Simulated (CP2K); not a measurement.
**GFN0-xTB run of CH6AlB (SMILES [BH2][AlH][CH3])**

Aim: the energy difference between two shapes of CH6AlB at GFN0-xTB, from 2 runs. 

Program for the calculation: CP2K 2026.2.

1 further run of the same task is left out (set aside as unsound or not needed).

**1. The system as given**

The species is CH6AlB (9 atoms), meant as a singlet with charge 0. As SMILES, `[BH2][AlH][CH3]`. The shape comes from GFN2-xTB, which is rough for such elements, and wasn't checked as a minimum.

Bond lengths: B1–Al2 2.090 Å, Al2–C3 1.993 Å, B1–H4 1.181 Å, B1–H5 1.179 Å, Al2–H6 1.571 Å, C3–H7 1.098 Å, C3–H8 1.098 Å, C3–H9 1.099 Å. Some angles: B1–Al2–C3 129.4°, B1–Al2–H6 118.2°, C3–Al2–H6 112.4°, Al2–B1–H4 122.6°, Al2–B1–H5 123.8°, Al2–C3–H7 114.5°, Al2–C3–H8 113.3°, Al2–C3–H9 110.5°, H4–B1–H5 113.6°, H7–C3–H8 105.9°.

**2. Energy and forces at GFN0-xTB**

The input, gas.inp:

```
&GLOBAL
    PROJECT_NAME gas
    RUN_TYPE ENERGY_FORCE
    PRINT_LEVEL MEDIUM
&END GLOBAL

&FORCE_EVAL
    METHOD QS
    &DFT
        &QS
            METHOD XTB
            EPS_DEFAULT 1.0E-10
            &XTB
                GFN_TYPE 0
                CHECK_ATOMIC_CHARGES F
            &END XTB
        &END QS
        &POISSON
            PERIODIC NONE
            POISSON_SOLVER ANALYTIC
        &END POISSON
        &SCF
            SCF_GUESS ATOMIC
            EPS_SCF 1.0E-07
            MAX_SCF 150
            ADDED_MOS 8
            &DIAGONALIZATION
                ALGORITHM STANDARD
            &END DIAGONALIZATION
            &MIXING
                METHOD DIRECT_P_MIXING
                ALPHA 0.4
            &END MIXING
            &SMEAR ON
                METHOD FERMI_DIRAC
                ELECTRONIC_TEMPERATURE [K] 300
            &END SMEAR
        &END SCF
        &PRINT
            &MOMENTS
                PERIODIC F
                REFERENCE COM
                MAX_MOMENT 1
            &END MOMENTS
            &MO ON
                ENERGIES T
                OCCUPATION_NUMBERS T
                NDIGITS 6
                &EACH
                    QS_SCF 0
                &END EACH
                ADD_LAST NUMERIC
            &END MO
            &HIRSHFELD OFF
            &END HIRSHFELD
        &END PRINT
    &END DFT
    &SUBSYS
        &CELL
            ABC 13.2 14 14.2
            PERIODIC NONE
        &END CELL
        &COORD
            B      5.567175     7.922700     5.607380
            Al     6.781685     7.529460     7.262680
            C      7.250355     5.783440     8.101660
            H      5.005385     7.070040     5.014390
            H      5.365905     9.004290     5.182800
            H      7.440635     8.746110     8.005670
            H      6.496945     4.995710     7.966150
            H      8.194615     5.362970     7.732510
            H      7.384645     5.901640     9.185610
        &END COORD
    &END SUBSYS
    &PRINT
        &FORCES ON
        &END FORCES
    &END PRINT
&END FORCE_EVAL
```

On the command line:

```sh
$ OMP_NUM_THREADS=1 cp2k.psmp -i gas.inp > gas.out 2>&1
```

The log of the run:

```text
CP2K| version string:                                       CP2K version 2026.2
[...]
 GLOBAL| Method name                                                        CP2K
[...]
 GLOBAL| Run type                                                   ENERGY_FORCE
[...]
                             - Atoms:                                          9
[...]
                             - Spherical basis functions:                     29
[...]
 Number of electrons:                                                         16
[...]
  Fermi energy:                                                -0.33068234776584
[...]
 TB_DIPOLE| Moment [Debye]         -2.31161650       1.05570186      -3.30118559
 TB_DIPOLE| Derivative [a.u.]       0.00000000       0.00000000       0.00000000
[...]
 ENERGY| Total FORCE_EVAL ( QS ) energy [hartree]             -8.034861274822079
 FORCES| Atomic forces [hartree/bohr]
 FORCES|   Atom     x               y               z               |f|
 FORCES|      1  1.76546868E-03 -2.82347806E-03  2.95333713E-03   4.45096711E-03
 FORCES|      2 -1.16045745E-02  1.99347886E-04 -1.58587919E-02   1.96521543E-02
 FORCES|      3  2.76525884E-03 -5.24562354E-03  6.77488357E-03   9.00345879E-03
 FORCES|      4 -2.32011482E-03 -3.25093589E-03 -2.54341973E-03   4.73502913E-03
 FORCES|      5  2.46723217E-04  4.22883720E-03 -4.22344693E-04   4.25703082E-03
 FORCES|      6  8.31340851E-03  5.82336246E-03  9.65805629E-03   1.40107945E-02
 FORCES|      7  2.66315843E-03  1.80288092E-03  6.48045075E-04   3.28066378E-03
 FORCES|      8 -1.25319257E-03  8.34708380E-04  3.70341626E-04   1.55060718E-03
 FORCES|      9 -5.76135823E-04 -1.56909935E-03 -1.58010737E-03   2.30016185E-03
 FORCES| Sum    -2.42861287E-17 -1.54390389E-16  5.00901404E-17
 FORCES| Total atomic force                                       1.64119562E-16
[...]
```

Wall time 0.84 s (1 thread of Intel Xeon 6975P-C (Granite Rapids), shared host); peak memory 0.19 GiB.

**3. The distorted shape**

The input, job.inp:

```
&global
 project job
 run_type ENERGY_FORCE
 print_level MEDIUM
&end global

&force_eval
 method QS
 &dft
  &qs
   method XTB
   eps_default 1.0E-10
   &xtb
    gfn_type 0
    check_atomic_charges F
   &end xtb
  &end qs
  &poisson
   periodic NONE
   poisson_solver ANALYTIC
  &end poisson
  &scf
   scf_guess ATOMIC
   eps_scf 1.0E-07
   max_scf 150
   added_mos 8
   &diagonalization
    algorithm STANDARD
   &end diagonalization
   &mixing
    method DIRECT_P_MIXING
    alpha 0.4
   &end mixing
   &smear ON
    method FERMI_DIRAC
    electronic_temperature [K] 300
   &end smear
  &end scf
  ! extra output
  &print
   &moments
    periodic F
    reference COM
    max_moment 1
   &end moments
   &mo ON
    energies T
    occupation_numbers T
    ndigits 6
    &each
     qs_scf 0
    &end each
    add_last NUMERIC
   &end mo
   &hirshfeld OFF
   &end hirshfeld
  &end print
 &end dft
 &subsys
  &cell
   abc 13.1 14 14.1
   periodic NONE
  &end cell
  &coord
   B      5.324270     7.814966     5.859433
   Al     6.535940     7.407604     7.262103
   C      7.095430     5.726136     8.020436
   H      4.975532     6.998720     5.109527
   H      5.096066     8.995272     4.990887
   H      7.263136     8.677642     7.947954
   H      6.371256     5.004728     7.933305
   H      8.124468     5.210957     7.674409
   H      7.185071     5.794394     9.109113
  &end coord
 &end subsys
 ! extra output
 &print
  &forces ON
  &end forces
 &end print
&end force_eval
```

On the command line:

```sh
$ OMP_NUM_THREADS=1 cp2k.psmp -i job.inp > job.out 2>&1
```

The log of the run:

```text
CP2K| version string:                                       CP2K version 2026.2
[...]
 GLOBAL| Method name                                                        CP2K
[...]
 GLOBAL| Run type                                                   ENERGY_FORCE
[...]
                             - Atoms:                                          9
[...]
                             - Spherical basis functions:                     29
[...]
 Number of electrons:                                                         16
[...]
  Fermi energy:                                                -0.34058340553144
[...]
 TB_DIPOLE| Moment [Debye]         -2.34281582      -0.70787831      -0.78659373
 TB_DIPOLE| Derivative [a.u.]       0.00000000       0.00000000       0.00000000
[...]
 ENERGY| Total FORCE_EVAL ( QS ) energy [hartree]             -8.003853241873243
 FORCES| Atomic forces [hartree/bohr]
 FORCES|   Atom     x               y               z               |f|
 FORCES|      1 -2.18177367E-02  2.50817999E-02 -3.98207027E-02   5.18729089E-02
 FORCES|      2  1.16043674E-02  1.20866299E-02  1.82964110E-02   2.48094059E-02
 FORCES|      3  7.38476016E-02  3.01583962E-03  2.72803149E-03   7.39594869E-02
 FORCES|      4 -7.11050860E-03 -1.83642865E-02 -7.35035344E-03   2.10198488E-02
 FORCES|      5  6.29983990E-03 -7.40657790E-03  1.83312827E-02   2.07504531E-02
 FORCES|      6  6.93162018E-03 -1.30359442E-04  4.83952514E-03   8.45490127E-03
 FORCES|      7 -3.61663839E-02 -4.00582028E-02 -1.26929056E-02   5.54416521E-02
 FORCES|      8 -3.92873298E-02  2.00268580E-02  1.25361290E-02   4.58445619E-02
 FORCES|      9  5.69852985E-03  5.74829914E-03  3.13258247E-03   8.67924296E-03
 FORCES| Sum    -1.10154941E-16 -1.15359111E-16 -7.50267903E-17
 FORCES| Total atomic force                                       1.76269268E-16
[...]
```

Wall time 0.88 s (1 thread of Intel Xeon 6975P-C (Granite Rapids), shared host); peak memory 0.19 GiB.

**4. What came out**

At GFN0-xTB:

| quantity | value |
| --- | --- |
| first shape: total energy | -8.03486 Eh |
| first shape: dipole moment (from atomic charges alone) | 4.17 D |
| first shape: HOMO energy | -10.38 eV |
| first shape: LUMO energy | -8.10 eV |
| first shape: HOMO–LUMO gap | 2.28 eV |
| first shape: dispersion energy | -3.70 kJ/mol |
| first shape: largest force on an atom | 1.011 eV/Å |
| distorted shape: total energy | -8.00385 Eh |
| distorted shape: dipole moment (from atomic charges alone) | 2.57 D |
| distorted shape: HOMO energy | -10.70 eV |
| distorted shape: LUMO energy | -8.37 eV |
| distorted shape: HOMO–LUMO gap | 2.32 eV |
| distorted shape: dispersion energy | -4.09 kJ/mol |
| distorted shape: largest force on an atom | 3.803 eV/Å |
| energy change with the atoms displaced | 0.844 eV |

In words: With the atoms displaced the energy rises by 0.84 eV (19.5 kcal/mol). The first shape isn't relaxed at this level, so the change isn't measured from a minimum. The largest force (first shape) is 1.01 eV/Å: the shape isn't a stationary point for this species at this level. The dipole (first shape) comes from point charges on the atoms alone, without atomic dipoles, so it is partial. The dipole (distorted shape) comes from point charges on the atoms alone, without atomic dipoles, so it is partial.
